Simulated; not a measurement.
Zinc-blende CdSe, relaxed (plane waves) with several semilocal functionals. Each gives its own volume and its own bulk modulus:

| level | V0 (Å³/atom) | bulk modulus (GPa) | ln V0 | ln B0 |
|---|---|---|---|---|
| LDA | 27.102 | 57.96 | 3.2996 | 4.0598 |
| PBEsol-D3(BJ) | 27.239 | 56.94 | 3.3046 | 4.0420 |
| PBEsol | 28.117 | 52.10 | 3.3364 | 3.9532 |
| PBE-D3(BJ) | 28.532 | 50.12 | 3.3510 | 3.9144 |
| PBE | 29.731 | 44.78 | 3.3922 | 3.8018 |
| rVV10 | 29.883 | 46.45 | 3.3973 | 3.8384 |

Question: Fit a straight line to ln B0 against ln V0. What does it predict for r²SCAN, whose volume is 28.843 Å³/atom?

Answer: With x = ln V0 and y = ln B0: means 3.34685 and 3.93493; Σ(Δx Δy) = -0.02161, Σ(Δx²) = 0.008746, so the slope is -2.47. At x = 3.3619 the line gives y = 3.93493 + (-2.47) × (3.3619 − 3.34685) = 3.8978, or 49.29 GPa. The run with r²SCAN gives 51.56 GPa, +4.6 % from the line. The rows used scatter about it by up to 2.8 %, while the largest value lies 29 % above the smallest. For comparison, PBE's own equation of state has B′ = 4.7, the slope −d ln B/d ln V at a fixed functional; the two needn't agree, since functionals also differ at one volume.

The program's density-functional and Hartree–Fock values are scalar-relativistic unless marked +SOC, with PAW data made under PBE.

The program is an electronic-structure code.
